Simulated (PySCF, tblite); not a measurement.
# C4H10S: protonation, part 2 of 2

tblite 0.8.0 and PySCF 2.14.0. Atoms count from 0. The steps go on from the part before.

## 9. Relaxing the molecule at PBE0-D3(BJ)/def2-SVP

This step treats C₄H₁₁S+, `CC(C)(C)[SH2+]`.

What the job is given:

```
{"job": {"xc": "PBE0", "basis": "def2-SVP", "d3": "d3bj", "grid": 1, "kind": "geom"}, "charge": 1, "multiplicity": 1}
C      0.209829     1.226143    -0.571712
C      0.066629    -0.066646     0.197152
C      0.329371    -1.292722    -0.649576
C     -1.227765    -0.157554     0.975734
S      1.461745    -0.101137     1.549265
H     -0.574854     1.262199    -1.326217
H      0.085143     2.101347     0.062524
H      1.161644     1.291345    -1.094861
H      0.287457    -2.204758    -0.058985
H     -0.440920    -1.360885    -1.415197
H      1.290779    -1.240291    -1.155386
H     -1.255039    -1.041058     1.609517
H     -1.397909     0.724283     1.589300
H     -2.054974    -0.233657     0.272357
H      2.473437     0.301655     0.753546
H      1.263313     1.141512     2.035482
```

Output:

```text
step   0  E = -556.40182441  max force = 0.008067
step   1  E = -556.40355853  max force = 0.002748
step   2  E = -556.40358892  max force = 0.000455
step   3  E = -556.40359014  max force = 0.000106
optimisation converged
```

Wall time 16 s (1 thread of Intel Xeon 6975P-C, shared host); peak memory 0.6 GiB.

The steps of the relaxation:

```
step  energy from step 0 (eV)  largest force component (eV/Å)
   0                   0.0000                          0.4148
   1                  -0.0472                          0.1413
   2                  -0.0480                          0.0234
   3                  -0.0480                          0.0055
```

Distances of close pairs at the start and the end, largest changes first:

```
  bond  before (Å)  after (Å)  change (Å)
 C1–S4       1.943      1.913      -0.030
 C2–H9       1.088      1.101      +0.013
C2–H10       1.088      1.100      +0.013
C3–H12       1.088      1.100      +0.013
C3–H13       1.088      1.101      +0.013
 C2–H8       1.087      1.100      +0.013
 C0–H5       1.089      1.102      +0.012
C3–H11       1.088      1.100      +0.012
```

The next job starts from the end point, and lists it.

```
                         at the end point                value
  point group (found at 0.08 Å tolerance)                   Cs
rotational constants (GHz, main isotopes)  4.340, 2.902, 2.896
```

## 10. Harmonic vibrations (C4H11S+): PBE0-D3(BJ)/def2-SVP

What the job is given:

```
{"job": {"xc": "PBE0", "basis": "def2-SVP", "d3": "d3bj", "grid": 2, "kind": "hessian"}, "charge": 1, "multiplicity": 1}
C      0.199870     1.232108    -0.598237
C      0.071122    -0.054028     0.193637
C      0.350351    -1.299837    -0.632973
C     -1.226399    -0.150150     0.981874
S      1.426214    -0.088873     1.544042
H     -0.591874     1.232068    -1.364209
H      0.050312     2.127254     0.023422
H      1.162388     1.308052    -1.125475
H      0.309222    -2.220763    -0.032978
H     -0.436891    -1.370630    -1.399542
H      1.314269    -1.248362    -1.161187
H     -1.275833    -1.058262     1.600601
H     -1.403045     0.733892     1.612736
H     -2.052257    -0.201704     0.255450
H      2.511493     0.258508     0.803374
H      1.268419     1.153647     2.071477
```

Output:

```text
coarse grid: 12792 points
cycle   1  E = -556.3010426882  dE =  4.984e-01  |g| = 3.836e-01  |ddm| = 3.674e+00
cycle   2  E = -556.3043208450  dE = -3.278e-03  |g| = 3.869e-01  |ddm| = 1.015e+00
cycle   3  E = -556.3443339707  dE = -4.001e-02  |g| = 2.622e-02  |ddm| = 4.548e-01
cycle   4  E = -556.3444922419  dE = -1.583e-04  |g| = 1.179e-02  |ddm| = 4.067e-02
cycle   5  E = -556.3445264172  dE = -3.418e-05  |g| = 4.219e-03  |ddm| = 1.686e-02
cycle   6  E = -556.3445310641  dE = -4.647e-06  |g| = 8.441e-04  |ddm| = 5.485e-03
final grid: 115672 points
cycle   7  E = -556.4035727495  dE = -2.657e-05  |g| = 7.728e-03  |ddm| = 3.038e-02
cycle   8  E = -556.4035655083  dE =  7.241e-06  |g| = 9.269e-03  |ddm| = 1.735e-02
cycle   9  E = -556.4035886967  dE = -2.319e-05  |g| = 9.263e-04  |ddm| = 1.000e-02
cycle  10  E = -556.4035889134  dE = -2.167e-07  |g| = 1.462e-04  |ddm| = 1.066e-03
cycle  11  E = -556.4035889184  dE = -5.012e-09  |g| = 2.959e-05  |ddm| = 1.855e-04
cycle  12  E = -556.4035889186  dE = -2.417e-10  |g| = 5.709e-06  |ddm| = 5.342e-05
cycle  13  E = -556.4035889187  dE = -7.844e-12  |g| = 1.531e-06  |ddm| = 8.596e-06
converged SCF energy = -556.4035889187

mode    cm-1
  1     184.5
  2     242.8
  3     265.6
  4     268.1
  5     292.1
  6     295.7
  7     328.8
  8     389.1
  9     391.0
 10     500.8
 11     751.6
 12     777.0
 13     807.8
 14     935.5
 15     939.5
 16     965.6
 17    1043.0
 18    1046.6
 19    1144.1
 20    1174.3
 21    1275.1
 22    1280.5
 23    1390.2
 24    1391.0
 25    1415.9
 26    1438.2
 27    1446.3
 28    1448.9
 29    1470.6
 30    1472.7
 31    1484.2
 32    2654.5
 33    2677.5
 34    3061.9
 35    3063.8
 36    3066.7
 37    3160.4
 38    3164.4
 39    3166.4
 40    3172.4
 41    3174.0
 42    3174.7
ZPE 369.610  H(298)-E 391.828  G(298)-E 289.939 kJ/mol  S 341.74 J/(mol K)
```

It took 4.3 min on 1 thread of Intel Xeon 6975P-C, shared host; peak memory 1.9 GiB.

Zero-point energy 369.61 kJ/mol (xTB gave 358.00).

## 11. Single point (C₄H₁₁S+): wB97X-D3(BJ)/def2-TZVP

Geometry: PBE0-D3(BJ)/def2-SVP.

Settings changed since step 10:

```diff
@@ -1,2 +1,2 @@
-{"job": {"xc": "PBE0", "basis": "def2-SVP", "d3": "d3bj", "grid": 2, "kind": "hessian"}, "charge": 1, "multiplicity": 1}
+{"job": {"kind": "sp", "xc": "wB97X", "basis": "def2-TZVP", "d3": "d3bj", "grid": 2}, "charge": 1, "multiplicity": 1}
 C      0.199870     1.232108    -0.598237
```

Output:

```text
coarse grid: 12792 points
cycle   1  E = -557.1100277593  dE =  7.792e-01  |g| = 4.041e-01  |ddm| = 2.612e+00
cycle   2  E = -557.1481665369  dE = -3.814e-02  |g| = 2.632e-01  |ddm| = 6.737e-01
cycle   3  E = -557.1632321397  dE = -1.507e-02  |g| = 4.869e-02  |ddm| = 2.126e-01
cycle   4  E = -557.1638800327  dE = -6.479e-04  |g| = 2.063e-02  |ddm| = 7.559e-02
cycle   5  E = -557.1639830650  dE = -1.030e-04  |g| = 3.655e-03  |ddm| = 2.193e-02
cycle   6  E = -557.1639883921  dE = -5.327e-06  |g| = 1.383e-03  |ddm| = 6.616e-03
final grid: 115672 points
cycle   7  E = -557.1538261166  dE = -5.081e-05  |g| = 3.950e-03  |ddm| = 4.070e-02
cycle   8  E = -557.1538280354  dE = -1.919e-06  |g| = 2.973e-03  |ddm| = 6.021e-03
cycle   9  E = -557.1538299649  dE = -1.929e-06  |g| = 3.027e-04  |ddm| = 2.440e-03
cycle  10  E = -557.1538299940  dE = -2.910e-08  |g| = 1.945e-04  |ddm| = 7.445e-04
cycle  11  E = -557.1538300039  dE = -9.895e-09  |g| = 2.703e-05  |ddm| = 1.966e-04
converged SCF energy = -557.1538300039
```

Run time: 9.8 s. Hardware: 1 thread of Intel Xeon 6975P-C, shared host; peak memory 0.77 GiB.

## 12. Single point (C4H10S): wB97X-D3(BJ)/def2-TZVP in diethylether

Geometry: PBE0-D3(BJ)/def2-SVP.

What the job is given:

```
{"job": {"kind": "sp", "xc": "wB97X", "basis": "def2-TZVP", "d3": "d3bj", "grid": 2, "solvent": "diethylether"}, "charge": 0, "multiplicity": 1}
C      0.100997     1.238452    -0.732657
C      0.094562     0.020129     0.184449
C      0.362074    -1.257151    -0.604284
C     -1.233457    -0.081317     0.931701
S      1.373269     0.220963     1.504181
H     -0.689886     1.145176    -1.496168
H     -0.072170     2.162530    -0.162542
H      1.063705     1.337097    -1.257756
H      0.378480    -2.134036     0.058916
H     -0.423211    -1.408409    -1.364283
H      1.329860    -1.207458    -1.126874
H     -1.239892    -0.941901     1.617849
H     -1.432357     0.829131     1.517097
H     -2.056528    -0.212320     0.211358
H      2.435717     0.304364     0.673721
```

Output:

```text
final grid: 110304 points
cycle   1  E = -556.8330166325  dE = -3.054e-04  |g| = 9.734e-03  |ddm| = 8.293e-02
cycle   2  E = -556.8330485504  dE = -3.192e-05  |g| = 5.838e-03  |ddm| = 2.828e-02
cycle   3  E = -556.8330569892  dE = -8.439e-06  |g| = 1.640e-03  |ddm| = 7.972e-03
cycle   4  E = -556.8330583654  dE = -1.376e-06  |g| = 6.271e-04  |ddm| = 6.318e-03
cycle   5  E = -556.8330585394  dE = -1.740e-07  |g| = 1.651e-04  |ddm| = 2.212e-03
cycle   6  E = -556.8330585495  dE = -1.011e-08  |g| = 3.232e-05  |ddm| = 5.051e-04
cycle   7  E = -556.8330585501  dE = -5.753e-10  |g| = 1.391e-05  |ddm| = 1.248e-04
converged SCF energy = -556.8330585501
```

Wall time 10 s (1 thread of Intel Xeon 6975P-C, shared host); peak memory 0.87 GiB.

## 13. Single point (C4H11S+): wB97X-D3(BJ)/def2-TZVP in diethylether

Geometry: PBE0-D3(BJ)/def2-SVP.

What the job is given:

```
{"job": {"kind": "sp", "xc": "wB97X", "basis": "def2-TZVP", "d3": "d3bj", "grid": 2, "solvent": "diethylether"}, "charge": 1, "multiplicity": 1}
C      0.199870     1.232108    -0.598237
C      0.071122    -0.054028     0.193637
C      0.350351    -1.299837    -0.632973
C     -1.226399    -0.150150     0.981874
S      1.426214    -0.088873     1.544042
H     -0.591874     1.232068    -1.364209
H      0.050312     2.127254     0.023422
H      1.162388     1.308052    -1.125475
H      0.309222    -2.220763    -0.032978
H     -0.436891    -1.370630    -1.399542
H      1.314269    -1.248362    -1.161187
H     -1.275833    -1.058262     1.600601
H     -1.403045     0.733892     1.612736
H     -2.052257    -0.201704     0.255450
H      2.511493     0.258508     0.803374
H      1.268419     1.153647     2.071477
```

Output:

```text
final grid: 115672 points
cycle   1  E = -557.2268755570  dE = -8.765e-04  |g| = 1.466e-02  |ddm| = 2.022e-01
cycle   2  E = -557.2269441516  dE = -6.859e-05  |g| = 8.754e-03  |ddm| = 4.498e-02
cycle   3  E = -557.2269636519  dE = -1.950e-05  |g| = 2.426e-03  |ddm| = 1.002e-02
cycle   4  E = -557.2269665272  dE = -2.875e-06  |g| = 8.887e-04  |ddm| = 6.578e-03
cycle   5  E = -557.2269668715  dE = -3.442e-07  |g| = 1.821e-04  |ddm| = 2.029e-03
cycle   6  E = -557.2269668889  dE = -1.743e-08  |g| = 6.922e-05  |ddm| = 4.313e-04
cycle   7  E = -557.2269668917  dE = -2.738e-09  |g| = 1.622e-05  |ddm| = 2.589e-04
converged SCF energy = -557.2269668917
```

Wall time 10 s (1 thread of Intel Xeon 6975P-C, shared host); peak memory 0.91 GiB.

## 14. Protonation: wB97X-D3(BJ)/def2-TZVP

This step combines the energies above: geometries from PBE0-D3(BJ)/def2-SVP, zero-point and thermal terms from PBE0-D3(BJ)/def2-SVP.

What the job is given:

```
{"job": {"kind": "pa", "geom": {"xc": "PBE0", "basis": "def2-SVP", "d3": "d3bj", "grid": 1}, "hess": 1, "level": {"xc": "wB97X", "basis": "def2-TZVP", "d3": "d3bj", "solvents": ["diethylether"]}}, "charge": 0, "multiplicity": 1}
C      0.100997     1.238452    -0.732657
C      0.094562     0.020129     0.184449
C      0.362074    -1.257151    -0.604284
C     -1.233457    -0.081317     0.931701
S      1.373269     0.220963     1.504181
H     -0.689886     1.145176    -1.496168
H     -0.072170     2.162530    -0.162542
H      1.063705     1.337097    -1.257756
H      0.378480    -2.134036     0.058916
H     -0.423211    -1.408409    -1.364283
H      1.329860    -1.207458    -1.126874
H     -1.239892    -0.941901     1.617849
H     -1.432357     0.829131     1.517097
H     -2.056528    -0.212320     0.211358
H      2.435717     0.304364     0.673721
```

Output (the driver's rows laid out field by field):

```text
protonation site by site, wB97X-D3(BJ)/def2-TZVP // PBE0-D3(BJ)/def2-SVP

row 1
  formula                 C4H11S
  charge                  1
  multiplicity            1
  smiles                  CC(C)(C)[SH2+]
  kept                    yes
  pieces                  1
  point_group             Cs
  atom                    4
  element                 S
  electronic              851.55
  enthalpy                830.9
  free_energy             800.51
  solution                diethylether 983.17
  share_gas               1.0
  share_solution          diethylether 1.0
```

Run time: 9.2 min. Hardware: 1 thread of Intel Xeon 6975P-C, shared host; peak memory 0.91 GiB.

Energy given off on adding a proton (kJ/mol, gas phase, 298 K for the thermal columns):

```
site         product  electronic  enthalpy  free energy
  S4  CC(C)(C)[SH2+]       851.5     830.9        800.5
```

Free energies in a continuum (kJ/mol, same sign; the bare proton is left unsolvated, so these are no solution acidities or basicities): diethylether: S4 983.2.

## 15. Single point (C₄H₁₀S): BP86-D3(BJ)/aug-cc-pVDZ

Geometry: PBE0-D3(BJ)/def2-SVP.

Settings changed since step 14:

```diff
@@ -1,2 +1,2 @@
-{"job": {"kind": "pa", "geom": {"xc": "PBE0", "basis": "def2-SVP", "d3": "d3bj", "grid": 1}, "hess": 1, "level": {"xc": "wB97X", "basis": "def2-TZVP", "d3": "d3bj", "solvents": ["diethylether"]}}, "charge": 0, "multiplicity": 1}
+{"job": {"kind": "sp", "xc": "BP86", "basis": "aug-cc-pVDZ", "d3": "d3bj", "grid": 2}, "charge": 0, "multiplicity": 1}
 C      0.100997     1.238452    -0.732657
```

Output:

```text
coarse grid: 12168 points
cycle   1  E = -556.6136085971  dE =  1.523e-01  |g| = 5.467e-01  |ddm| = 1.133e+01
cycle   2  E = -556.4950556887  dE =  1.186e-01  |g| = 8.456e-01  |ddm| = 3.399e+00
cycle   3  E = -556.6953479382  dE = -2.003e-01  |g| = 1.207e-01  |ddm| = 2.052e+00
cycle   4  E = -556.6991997035  dE = -3.852e-03  |g| = 3.150e-02  |ddm| = 3.351e-01
cycle   5  E = -556.6994365413  dE = -2.368e-04  |g| = 6.315e-03  |ddm| = 1.037e-01
cycle   6  E = -556.6994471828  dE = -1.064e-05  |g| = 2.156e-03  |ddm| = 2.810e-02
cycle   7  E = -556.6994486096  dE = -1.427e-06  |g| = 4.917e-04  |ddm| = 7.167e-03
final grid: 110304 points
cycle   8  E = -556.7164111978  dE = -4.449e-05  |g| = 7.083e-03  |ddm| = 3.190e-01
cycle   9  E = -556.7163828876  dE =  2.831e-05  |g| = 1.224e-02  |ddm| = 4.617e-02
cycle  10  E = -556.7164234484  dE = -4.056e-05  |g| = 1.555e-03  |ddm| = 2.844e-02
cycle  11  E = -556.7164241367  dE = -6.883e-07  |g| = 2.658e-04  |ddm| = 3.883e-03
cycle  12  E = -556.7164241264  dE =  1.031e-08  |g| = 5.362e-05  |ddm| = 8.032e-04
cycle  13  E = -556.7164241272  dE = -7.860e-10  |g| = 1.965e-05  |ddm| = 1.938e-04
converged SCF energy = -556.7164241272
```

Wall time 15 s (1 thread of Intel Xeon 6975P-C, shared host); peak memory 0.51 GiB.

## 16. Single point (C4H11S+): BP86-D3(BJ)/aug-cc-pVDZ

Geometry: PBE0-D3(BJ)/def2-SVP.

What the job is given:

```
{"job": {"kind": "sp", "xc": "BP86", "basis": "aug-cc-pVDZ", "d3": "d3bj", "grid": 2}, "charge": 1, "multiplicity": 1}
C      0.199870     1.232108    -0.598237
C      0.071122    -0.054028     0.193637
C      0.350351    -1.299837    -0.632973
C     -1.226399    -0.150150     0.981874
S      1.426214    -0.088873     1.544042
H     -0.591874     1.232068    -1.364209
H      0.050312     2.127254     0.023422
H      1.162388     1.308052    -1.125475
H      0.309222    -2.220763    -0.032978
H     -0.436891    -1.370630    -1.399542
H      1.314269    -1.248362    -1.161187
H     -1.275833    -1.058262     1.600601
H     -1.403045     0.733892     1.612736
H     -2.052257    -0.201704     0.255450
H      2.511493     0.258508     0.803374
H      1.268419     1.153647     2.071477
```

Output:

```text
coarse grid: 12792 points
cycle   1  E = -556.9421263336  dE =  4.410e-01  |g| = 5.343e-01  |ddm| = 1.329e+01
cycle   2  E = -556.8241077821  dE =  1.180e-01  |g| = 8.284e-01  |ddm| = 3.615e+00
cycle   3  E = -557.0193604264  dE = -1.953e-01  |g| = 9.984e-02  |ddm| = 2.016e+00
cycle   4  E = -557.0216672483  dE = -2.307e-03  |g| = 4.406e-02  |ddm| = 3.104e-01
cycle   5  E = -557.0221359254  dE = -4.687e-04  |g| = 8.969e-03  |ddm| = 1.390e-01
cycle   6  E = -557.0221565196  dE = -2.059e-05  |g| = 3.080e-03  |ddm| = 3.744e-02
cycle   7  E = -557.0221593769  dE = -2.857e-06  |g| = 4.144e-04  |ddm| = 1.049e-02
final grid: 115672 points
cycle   8  E = -557.0382177658  dE = -4.529e-05  |g| = 6.889e-03  |ddm| = 3.326e-01
cycle   9  E = -557.0381943975  dE =  2.337e-05  |g| = 1.136e-02  |ddm| = 4.588e-02
cycle  10  E = -557.0382292982  dE = -3.490e-05  |g| = 1.477e-03  |ddm| = 2.845e-02
cycle  11  E = -557.0382298313  dE = -5.331e-07  |g| = 2.111e-04  |ddm| = 3.831e-03
cycle  12  E = -557.0382298456  dE = -1.433e-08  |g| = 5.963e-05  |ddm| = 7.780e-04
cycle  13  E = -557.0382298467  dE = -1.109e-09  |g| = 1.540e-05  |ddm| = 2.160e-04
converged SCF energy = -557.0382298467
```

Wall time 17 s (1 thread of Intel Xeon 6975P-C, shared host); peak memory 0.51 GiB.

## 17. Protonation: BP86-D3(BJ)/aug-cc-pVDZ

This step combines the energies above: geometries from PBE0-D3(BJ)/def2-SVP, zero-point and thermal terms from PBE0-D3(BJ)/def2-SVP.

What the job is given:

```
{"job": {"kind": "pa", "geom": {"xc": "PBE0", "basis": "def2-SVP", "d3": "d3bj", "grid": 1}, "hess": 1, "level": {"xc": "BP86", "basis": "aug-cc-pVDZ", "d3": "d3bj"}}, "charge": 0, "multiplicity": 1}
C      0.100997     1.238452    -0.732657
C      0.094562     0.020129     0.184449
C      0.362074    -1.257151    -0.604284
C     -1.233457    -0.081317     0.931701
S      1.373269     0.220963     1.504181
H     -0.689886     1.145176    -1.496168
H     -0.072170     2.162530    -0.162542
H      1.063705     1.337097    -1.257756
H      0.378480    -2.134036     0.058916
H     -0.423211    -1.408409    -1.364283
H      1.329860    -1.207458    -1.126874
H     -1.239892    -0.941901     1.617849
H     -1.432357     0.829131     1.517097
H     -2.056528    -0.212320     0.211358
H      2.435717     0.304364     0.673721
```

Output (the driver's rows laid out field by field):

```text
protonation site by site, BP86-D3(BJ)/aug-cc-pVDZ // PBE0-D3(BJ)/def2-SVP

row 1
  formula                 C4H11S
  charge                  1
  multiplicity            1
  smiles                  CC(C)(C)[SH2+]
  kept                    yes
  pieces                  1
  point_group             Cs
  atom                    4
  element                 S
  electronic              844.9
  enthalpy                824.25
  free_energy             793.86
  share_gas               1.0
```

It took 33 s on 1 thread of Intel Xeon 6975P-C, shared host; peak memory 0.51 GiB.

Energy given off on adding a proton (kJ/mol, gas phase, 298 K for the thermal columns):

```
site         product  electronic  enthalpy  free energy
  S4  CC(C)(C)[SH2+]       844.9     824.2        793.9
```

## 18. Summary of results

The summary covers parts 1 to 2.

| quantity | value |
| --- | --- |
| strongest single infrared mode (GFN2-xTB) | 2438 cm⁻¹, 134 km/mol |
| zero-point energy (GFN2-xTB) | 80.5 kcal/mol |
| point group | Cs |
| rotational constants (main isotopes) | 4.49, 3.00, 2.98 GHz |
| proton affinity (−ΔH), S4 (wB97X-D3(BJ)/def2-TZVP) | 830.9 kJ/mol |
| proton affinity (−ΔH), S4 (BP86-D3(BJ)/aug-cc-pVDZ) | 824.2 kJ/mol |

All 39 modes are real, so the xTB geometry is a minimum. The strongest single mode, at 2438 cm⁻¹, moves mainly H14. GFN2-xTB is a fitted tight-binding method: band positions and strengths are rough. Its intensities can rank the bands wrongly. Relaxing lowered the energy by 0.039 eV in 3 steps; the close pair that moved most is S4–H14, from 1.331 to 1.351 Å (PBE0/def2-SVP). The proton affinity (−ΔH) at S4 is 830.9 kJ/mol at wB97X-D3(BJ)/def2-TZVP; zero-point and thermal terms move it by -20.6 kJ/mol from the electronic value.
